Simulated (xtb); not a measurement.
xtb input:

```bash
xtb mol.xyz --gfn 2 --ohess tight --chrg -1 --uhf 1
```
mol.xyz:
```
2

O      0.02277158    -0.05969627    -0.69548800
O     -0.08131795     0.07039732     0.67729975
```

Problem. Predict the final energy.

Solution. -8.16771 Eh (GFN2-xTB).
